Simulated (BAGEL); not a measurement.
# A workflow on singlet CH4BO+

Wanted: the energy (singlet CH4BO+, HF/cc-pVDZ), then the energy (doublet CH4BO, NEVPT2(3,3)/cc-pVDZ), then a single-point energy (doublet CH4BO, CASPT2(3,3)/cc-pVDZ) of CH4BO. 

Program for the calculation: BAGEL 1.2.2.

3 further runs of the same task are left out: 3 set aside as unsound or not needed.

## (1) Starting point

CH4BO+ has 7 atoms, charge +1, and is taken as a singlet. As SMILES of the parent species, `[BH]OC`. One bond was lengthened or shortened from a relaxed shape. That shape belongs to the parent species and isn't relaxed for this state.

Bond lengths: B1–O2 1.320 Å, O2–C3 1.426 Å, B1–H4 1.207 Å, C3–H5 0.929 Å, C3–H6 1.090 Å, C3–H7 1.090 Å. Angles: B1–O2–C3 124.1°, O2–B1–H4 124.7°, O2–C3–H5 110.9°, O2–C3–H6 108.4°, O2–C3–H7 108.4°, H5–C3–H6 109.9°, H5–C3–H7 109.9°, H6–C3–H7 109.2°.

## (2) A single-point energy at HF/cc-pVDZ (density fitting with svp-jkfit) (run 1)

The input, calc.json:

```json
{ "bagel" : [

{
  "title" : "molecule",
  "basis" : "cc-pvdz.json",
  "df_basis" : "svp-jkfit",
  "angstrom" : "true",
  "geometry" : [
    { "atom" : "B", "xyz" : [      -1.362259,      -0.951392,      -0.312622 ] },
    { "atom" : "O", "xyz" : [      -0.315059,      -0.632792,       0.424778 ] },
    { "atom" : "C", "xyz" : [       0.599541,       0.412908,       0.104178 ] },
    { "atom" : "H", "xyz" : [      -1.671159,      -0.399892,      -1.341322 ] },
    { "atom" : "H", "xyz" : [       0.357800,       0.834000,      -0.687600 ] },
    { "atom" : "H", "xyz" : [       0.600341,       1.133608,       0.922578 ] },
    { "atom" : "H", "xyz" : [       1.596241,      -0.018492,       0.005878 ] }
  ]
},

{ "title" : "hf", "charge" : 1 },

{ "title" : "print", "file" : "orbitals.molden", "orbitals" : "true" }

]}
```

The basis set cc-pVDZ is read from a file made from the Basis Set Exchange's data (not shown).

On the command line:

```sh
$ BAGEL_NUM_THREADS=1 BAGEL calc.json > calc.out
```

Standard output:

```text
* using 1 threads per process

  ===============================================================
  ===============================================================

  *** Geometry ***

  { "atom" : "B", "xyz" : [     -2.574296,     -1.797870,     -0.590770 ] },
  { "atom" : "O", "xyz" : [     -0.595375,     -1.195804,      0.802714 ] },
  { "atom" : "C", "xyz" : [      1.132968,      0.780283,      0.196868 ] },
  { "atom" : "H", "xyz" : [     -3.158033,     -0.755686,     -2.534731 ] },
  { "atom" : "H", "xyz" : [      0.676144,      1.576032,     -1.299376 ] },
  { "atom" : "H", "xyz" : [      1.134480,      2.142209,      1.743420 ] },
  { "atom" : "H", "xyz" : [      3.016458,     -0.034945,      0.011108 ] },

  Number of auxiliary basis functions:      299

  Since a DF basis is specified, we compute 2- and 3-index integrals:
    o Being stored without compression. Storage requirement is 0.009 GB

  Number of basis functions:       62
  Number of electrons      :       23

    * METHOD: MOLECULE                             0.08

  *** RHF ***

  === Nuclear Repulsion ===
    65.3415417877

      * DIIS with orbital gradients will be used.

  === RHF iteration (cc-pvdz.json) ===
      0       -139.25216346          0.01868730           0.01
      1       -139.34758391          0.01477928           0.01
      2       -139.40516720          0.00212829           0.01
      3       -139.40727623          0.00043617           0.01
      4       -139.40736659          0.00016124           0.01
      5       -139.40738060          0.00005111           0.01
      6       -139.40738302          0.00001611           0.01
      7       -139.40738329          0.00000625           0.01
      8       -139.40738334          0.00000200           0.01
      9       -139.40738334          0.00000082           0.01
     10       -139.40738334          0.00000020           0.01
     11       -139.40738334          0.00000005           0.01
     12       -139.40738334          0.00000002           0.01
     13       -139.40738334          0.00000001           0.01
    * SCF iteration converged.

    * Permanent dipole moment:
           (    1.295650,     0.496884,     0.783279) a.u.

    * METHOD: HF                                   0.25

    * METHOD: PRINT                                0.01

  ===============================================================
```

It took 0.46 s on 1 thread of Arm Neoverse V1, shared host; peak memory 0.14 GiB.

## (3) Doublet neutral CH4BO: the energy at NEVPT2(3,3)/cc-pVDZ (density fitting with svp-jkfit) (run 2)

The input, calc.json:

```json
{ "bagel": [

{
  "title": "molecule",
  "basis": "cc-pvdz.json",
  "df_basis": "svp-jkfit",
  "angstrom": true,
  "geometry": [
    { "atom": "B", "xyz": [   -1.362259,   -0.951392,   -0.312622 ] },
    { "atom": "O", "xyz": [   -0.315059,   -0.632792,    0.424778 ] },
    { "atom": "C", "xyz": [    0.599541,    0.412908,    0.104178 ] },
    { "atom": "H", "xyz": [   -1.671159,   -0.399892,   -1.341322 ] },
    { "atom": "H", "xyz": [    0.357800,    0.834000,   -0.687600 ] },
    { "atom": "H", "xyz": [    0.600341,    1.133608,    0.922578 ] },
    { "atom": "H", "xyz": [    1.596241,   -0.018492,    0.005878 ] }
  ]
},
{ "title": "hf", "charge": 1 },
{ "title": "casscf", "nstate": 1, "nact": 3, "nclosed": 10, "nspin": 1, "active": [5, 12, 33], "maxiter": 200, "natocc": true },
{
  "title": "nevpt2",
  "nstate": 1,
  "nact": 3,
  "nclosed": 10,
  "nspin": 1,
  "active": [5, 12, 33],
  "maxiter": 200,
  "natocc": true,
  "ncore": 3
},
{ "title": "print", "file": "orbitals.molden", "orbitals": true }

]}
```

The basis set cc-pVDZ is read from a file made from the Basis Set Exchange's data (not shown).

On the command line:

```sh
$ BAGEL_NUM_THREADS=1 BAGEL calc.json > calc.out
```

Standard output:

```text
* using 1 threads per process

  ===============================================================
  ===============================================================

  *** Geometry ***

  { "atom" : "B", "xyz" : [     -2.574296,     -1.797870,     -0.590770 ] },
  { "atom" : "O", "xyz" : [     -0.595375,     -1.195804,      0.802714 ] },
  { "atom" : "C", "xyz" : [      1.132968,      0.780283,      0.196868 ] },
  { "atom" : "H", "xyz" : [     -3.158033,     -0.755686,     -2.534731 ] },
  { "atom" : "H", "xyz" : [      0.676144,      1.576032,     -1.299376 ] },
  { "atom" : "H", "xyz" : [      1.134480,      2.142209,      1.743420 ] },
  { "atom" : "H", "xyz" : [      3.016458,     -0.034945,      0.011108 ] },

  Number of auxiliary basis functions:      299

  Since a DF basis is specified, we compute 2- and 3-index integrals:
    o Being stored without compression. Storage requirement is 0.009 GB

  Number of basis functions:       62
  Number of electrons      :       23

    * METHOD: MOLECULE                             0.08

  *** RHF ***

[... 11 lines left out ...]
    * SCF iteration converged.
[... 1 line left out ...]
    * Permanent dipole moment:
[... 24 lines left out ...]
      1  0      -139.68987710     1.22e-03      0.08
[... 19 lines of this table left out ...]
     11  0      -139.70135220     2.64e-09      0.06

    * Second-order optimization converged. *

     guess   0:   closed 1..                  open .1.

  === FCI iteration ===

      0  0      -139.68939434     5.59e-02      0.00
      1  0      -139.70134881     7.40e-04      0.00
      2  0      -139.70135218     6.38e-05      0.00
      3  0      -139.70135220     8.30e-07      0.00
      4  0      -139.70135220     3.21e-08      0.00
      5  0      -139.70135220     2.14e-10      0.00
      6  0 *    -139.70135220     9.77e-14      0.00

     * ci vector, state   0, <S^2> = 0.7500
       2a.     0.9974644266
       .a2     0.0710934652

    * METHOD: CASSCF                               0.89

    * freezing 3 orbitals

  === DF-NEVPT2 calculation ===

    * 3-index integral transformation done
    * assembly done

      NEVPT2 correlation energy:   -0.3743245349      0.07

          (+0)     -0.3001244255
          (+0)'    -0.0147086684
          (+1)     -0.0095341639
          (+1)'    -0.0001251297
          (+2)     -0.0001275212
          (-1)     -0.0391294920
          (-1)'    -0.0002719124
          (-2)     -0.0103032217

      NEVPT2 total energy:       -140.0756767368

    * METHOD: NEVPT2                               0.11

    * METHOD: PRINT                                0.01

  ===============================================================
```

It took 1.5 s on 1 thread of Arm Neoverse V1, shared host; peak memory 0.14 GiB.

## (4) Doublet neutral CH4BO: the energy at CASPT2(3,3)/cc-pVDZ (density fitting with svp-jkfit) (run 3)

The input, input.json:

```json
{ "bagel" : [

{
  "title" : "molecule",
  "basis" : "cc-pvdz.json",
  "df_basis" : "svp-jkfit",
  "angstrom" : true,
  "geometry" : [
    { "atom" : "B", "xyz" : [      -1.362259,      -0.951392,      -0.312622 ] },
    { "atom" : "O", "xyz" : [      -0.315059,      -0.632792,       0.424778 ] },
    { "atom" : "C", "xyz" : [       0.599541,       0.412908,       0.104178 ] },
    { "atom" : "H", "xyz" : [      -1.671159,      -0.399892,      -1.341322 ] },
    { "atom" : "H", "xyz" : [       0.357800,       0.834000,      -0.687600 ] },
    { "atom" : "H", "xyz" : [       0.600341,       1.133608,       0.922578 ] },
    { "atom" : "H", "xyz" : [       1.596241,      -0.018492,       0.005878 ] }
  ]
},

{ "title" : "hf", "charge" : 1 },

{ "title" : "casscf", "nstate" : 1, "nact" : 3, "nclosed" : 10, "nspin" : 1, "active" : [5, 12, 33], "maxiter" : 200, "natocc" : true },

{ "title" : "print", "file" : "orbitals.molden", "orbitals" : true },

{ "title" : "smith", "method" : "caspt2", "ms" : true, "xms" : true, "sssr" : true, "shift" : 0.2, "shift_imag" : true, "ncore" : 3 }

]}
```

The basis set cc-pVDZ is read from a file made from the Basis Set Exchange's data (not shown).

On the command line:

```sh
$ BAGEL_NUM_THREADS=1 BAGEL input.json > input.out
```

Standard output:

```text
* using 1 threads per process

  ===============================================================
  ===============================================================

  *** Geometry ***

  { "atom" : "B", "xyz" : [     -2.574296,     -1.797870,     -0.590770 ] },
  { "atom" : "O", "xyz" : [     -0.595375,     -1.195804,      0.802714 ] },
  { "atom" : "C", "xyz" : [      1.132968,      0.780283,      0.196868 ] },
  { "atom" : "H", "xyz" : [     -3.158033,     -0.755686,     -2.534731 ] },
  { "atom" : "H", "xyz" : [      0.676144,      1.576032,     -1.299376 ] },
  { "atom" : "H", "xyz" : [      1.134480,      2.142209,      1.743420 ] },
  { "atom" : "H", "xyz" : [      3.016458,     -0.034945,      0.011108 ] },

  Number of auxiliary basis functions:      299

  Since a DF basis is specified, we compute 2- and 3-index integrals:
    o Being stored without compression. Storage requirement is 0.009 GB

  Number of basis functions:       62
  Number of electrons      :       23

    * METHOD: MOLECULE                             0.08

  *** RHF ***

[... 11 lines left out ...]
    * SCF iteration converged.
[... 1 line left out ...]
    * Permanent dipole moment:
[... 28 lines left out ...]
    * Second-order optimization converged. *
[... 13 lines left out ...]
     * ci vector, state   0, <S^2> = 0.7500
[... 16 lines left out ...]
    * Zeroth order energy : state  0       -1.5091318483
[... 4 lines left out ...]
       #      aibj      arbs      arbi      airj      risj      airs      arst      rist         Etot      error   time
[... 2 lines left out ...]
       0  -0.30016  -0.01240  -0.04176  -0.01082  -0.00018  -0.01336  -0.00027  -0.00013   -0.3790811  0.0024226   0.04
       1  -0.30047  -0.01251  -0.04190  -0.01096  -0.00020  -0.01379  -0.00029  -0.00014   -0.3802617  0.0004448   0.03
       2  -0.30050  -0.01252  -0.04190  -0.01097  -0.00020  -0.01380  -0.00029  -0.00014   -0.3803099  0.0000943   0.03
       3  -0.30049  -0.01252  -0.04190  -0.01096  -0.00020  -0.01381  -0.00029  -0.00014   -0.3803117  0.0000210   0.03
       4  -0.30049  -0.01252  -0.04190  -0.01096  -0.00020  -0.01381  -0.00029  -0.00014   -0.3803118  0.0000053   0.03
       5  -0.30049  -0.01252  -0.04190  -0.01096  -0.00020  -0.01381  -0.00029  -0.00014   -0.3803118  0.0000012   0.03
       6  -0.30049  -0.01252  -0.04190  -0.01096  -0.00020  -0.01381  -0.00029  -0.00014   -0.3803118  0.0000003   0.03

      ------------------------------------------------------------------------------------------------------------------

    * CASPT2 energy : state  0     -140.0833857585
        w/o shift correction       -140.0816639797
        reference weight              0.8949337403

    * METHOD: SMITH                                0.30

  ===============================================================
```

Wall time 1.7 s (1 thread of Arm Neoverse V1, shared host); peak memory 0.14 GiB.

## (5) Outcome

| quantity | value |
| --- | --- |
| run 1, HF/cc-pVDZ: total energy | -139.40738 Eh |
| run 1, HF/cc-pVDZ: HOMO energy | -19.67 eV |
| run 1, HF/cc-pVDZ: LUMO energy | -6.65 eV |
| run 1, HF/cc-pVDZ: HOMO–LUMO gap | 13.02 eV |
| doublet neutral CH4BO, run 2: total energy | -140.07568 Eh |
| doublet neutral CH4BO, run 3: total energy | -140.08339 Eh |
